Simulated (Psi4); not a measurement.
# PBE0/def2-TZVP run of C2H3Al (AlH2(CCH))

Aim: the vertical singlet–triplet gap of C2H3Al (AlH2(CCH)) at PBE0/def2-TZVP, from 2 runs. 

Program for the calculation: Psi4 1.11.

4 further runs of the same task are left out: 1 that didn't finish, 3 set aside as unsound or not needed.

### 1 The molecule

C2H3Al has 6 atoms, charge 0, and is taken as a singlet. As SMILES, `[H][Al]([H])[C]#C`. Geometry: a GFN2-xTB relaxation, a rough one for these elements and not checked as a minimum.

Bond lengths: Al1–C4 1.944 Å, C4–C5 1.214 Å, Al1–H2 1.550 Å, Al1–H3 1.551 Å, C5–H6 1.056 Å. Angles: Al1–C4–C5 179.8°, H2–Al1–C4 122.5°, H3–Al1–C4 122.6°, C4–C5–H6 179.9°, H2–Al1–H3 114.9°.

### 2 The energy at PBE0/def2-TZVP

calc.py

```python
import psi4

psi4.set_memory('1600 MB')
psi4.set_num_threads(1)
psi4.core.set_output_file('psi4.out', False)

m = psi4.geometry("""
0 1
Al     0.636700     1.104060     0.008270
H      2.184640     1.168380     0.055200
H     -0.074300     2.481620    -0.025410
C     -0.337220    -0.577860    -0.007010
C     -0.942540    -1.629920    -0.012640
H     -1.467290    -2.546290    -0.018410
symmetry c1
""")

psi4.set_options({
    'puream': True,
    'e_convergence': 1e-09,
    'd_convergence': 1e-08,
    'scf_type': 'pk',
    'dft_radial_points': 99,
    'dft_spherical_points': 590,
})

energy_value, wavefunction = psi4.energy("pbe0/def2-TZVP", return_wfn=True)
psi4.oeprop(wavefunction, "WIBERG_LOWDIN_INDICES", "DIPOLE", "LOWDIN_CHARGES", title="PBE0")
print('E =', round(energy_value, 9))
```

The run is started by

```bash
$ python calc.py
```

psi4.out:

```text
[...]
  Running in c1 symmetry.
[...]
  Nuclear repulsion =   68.903994349311347
[...]
  Multiplicity = 1
[...]
  Nalpha       = 14
  Nbeta        = 14
[...]
    Number of basis functions: 117
[...]
   @RKS iter   1:  -319.95870997814848   -6.37680e-01   5.61468e-03 ADIIS/DIIS
[...]
   @RKS iter  11:  -320.18141863560476   -1.81899e-12   2.57651e-09 DIIS
[...]
    Orbital Energies [Eh]
    ---------------------
    Doubly Occupied:
       1A    -56.155392     2A    -10.232906     3A    -10.216354
       4A     -4.187722     5A     -2.723081     6A     -2.714258
       7A     -2.714080     8A     -0.768418     9A     -0.565270
      10A     -0.462239    11A     -0.366085    12A     -0.325970
      13A     -0.308416    14A     -0.296402
[...]
  @RKS Final Energy:  -320.18141863560476
   => Energetics <=
    Nuclear Repulsion Energy =             68.9039943493113469
    One-Electron Energy =                -577.7665085715732403
    Two-Electron Energy =                 211.6365355564215065
    DFT Exchange-Correlation Energy =     -22.9554399697643916
    Empirical Dispersion Energy =           0.0000000000000000
    VV10 Nonlocal Energy =                  0.0000000000000000
    Total Energy =                       -320.1814186356047571
[...]
 Multipole Moments:
 ------------------------------------------------------------------------------------
     Multipole            Electronic (a.u.)      Nuclear  (a.u.)        Total (a.u.)
 ------------------------------------------------------------------------------------
 L = 1.  Multiply by 2.5417464519 to convert [e a0] to [Debye]
 Dipole X            :         -0.0531877           -0.0738648           -0.1270524
 Dipole Y            :         -0.0790458           -0.1430968           -0.2221426
 Dipole Z            :         -0.0038534            0.0030403           -0.0008131
 Magnitude           :                                                    0.2559108
[...]
```

On the terminal:

```text
E = -320.181418636
```

Wall time 27 s (1 thread of Intel Xeon Platinum 8259CL at 2.50GHz (Skylake/Cascade Lake), shared host); peak memory 0.71 GiB.

### 3 The triplet: energy and forces at UPBE0/def2-TZVP

c2h3al.xyz

```xyz
6
C2H3Al
Al     0.636700     1.104060     0.008270
H      2.184640     1.168380     0.055200
H     -0.074300     2.481620    -0.025410
C     -0.337220    -0.577860    -0.007010
C     -0.942540    -1.629920    -0.012640
H     -1.467290    -2.546290    -0.018410
```

run_ase.py

```python
import numpy as np
from ase.calculators.psi4 import Psi4
from ase.io import read

mol = read('c2h3al.xyz')
calc = Psi4(atoms=mol, method='pbe0', basis='def2-TZVP', memory='1600MB', num_threads=1, charge=0, multiplicity=3, label='calc', reference='uks')
calc.psi4.set_options({'puream': True, 'e_convergence': 1e-09, 'd_convergence': 1e-08, 'scf_type': 'pk', 'dft_radial_points': 99, 'dft_spherical_points': 590, 'maxiter': 200})
mol.calc = calc

forces = mol.get_forces()
print(f'energy: {mol.get_potential_energy():.6f} eV')
print('forces / eV A^-1')
print(np.round(forces, 5))
```

The run is started by

```bash
$ python run_ase.py
```

calc.dat, cut to the lines that bear on the results:

```text
[...]
  Running in c1 symmetry.
[...]
  Nuclear repulsion =   68.903994349311347
[...]
  Multiplicity = 3
[...]
  Nalpha       = 15
  Nbeta        = 13
[...]
    Number of basis functions: 117
[...]
   @UKS iter   1:  -319.47846382083054   -1.57434e-01   7.58041e-03 DIIS/ADIIS
[...]
   @UKS iter  18:  -320.01730554372466   -4.83169e-12   7.44746e-09 DIIS
[...]
   @S^2 Observed:                2.014546684E+00
[...]
  @UKS Final Energy:  -320.01730554372466
   => Energetics <=
    Nuclear Repulsion Energy =             68.9039943493113469
    One-Electron Energy =                -577.3085217391983406
    Two-Electron Energy =                 211.2875129682397244
    DFT Exchange-Correlation Energy =     -22.9002911220773804
    Empirical Dispersion Energy =           0.0000000000000000
    VV10 Nonlocal Energy =                  0.0000000000000000
    Total Energy =                       -320.0173055437246035
[...]
 Multipole Moments:
 ------------------------------------------------------------------------------------
     Multipole            Electronic (a.u.)      Nuclear  (a.u.)        Total (a.u.)
 ------------------------------------------------------------------------------------
 L = 1.  Multiply by 2.5417464519 to convert [e a0] to [Debye]
 Dipole X            :         -0.3445550           -0.0738648           -0.4184198
 Dipole Y            :         -0.5838746           -0.1430968           -0.7269715
 Dipole Z            :         -0.0079307            0.0030403           -0.0048904
 Magnitude           :                                                    0.8388006
[...]
  -Total Gradient:
     Atom            X                  Y                   Z
    ------   -----------------  -----------------  -----------------
       1        0.018076726457     0.030777146029     0.000285359867
       2       -0.017850727876     0.000566515957    -0.000532289179
       3        0.009241973916    -0.015049147124     0.000433506034
       4       -0.041680586586    -0.072306769554    -0.000568449179
       5        0.027901511800     0.048630574464     0.000326666150
       6        0.004310827129     0.007381222872     0.000055208704
[...]
```

Standard output:

```text
energy: -8708.114436 eV
forces / eV A^-1
[[-9.29540e-01 -1.58262e+00 -1.46700e-02]
 [ 9.17920e-01 -2.91300e-02  2.73700e-02]
 [-4.75240e-01  7.73860e-01 -2.22900e-02]
 [ 2.14330e+00  3.71816e+00  2.92300e-02]
 [-1.43475e+00 -2.50068e+00 -1.68000e-02]
 [-2.21670e-01 -3.79560e-01 -2.84000e-03]]
```

Wall time 80 s (1 thread of Intel Xeon Platinum 8259CL at 2.50GHz (Skylake/Cascade Lake), shared host); peak memory 0.72 GiB.

### 4 What came out

Level: PBE0/def2-TZVP.

| quantity | value |
| --- | --- |
| singlet: total energy | -320.18142 Eh |
| singlet: dipole moment | 0.65 D |
| singlet: HOMO energy | -8.07 eV |
| singlet: LUMO energy | -1.87 eV |
| singlet: HOMO–LUMO gap | 6.20 eV |
| triplet: total energy | -320.01731 Eh |
| triplet: dipole moment | 2.13 D |
| triplet: HOMO energy (highest over α and β) | -3.88 eV |
| triplet: ⟨S²⟩ | 2.015 |
| triplet: largest force on an atom | 4.292 eV/Å |
| vertical energy of the triplet above the singlet | 4.466 eV |

**Reading.** At this shape the triplet lies 4.47 eV (431 kJ/mol) above the singlet.
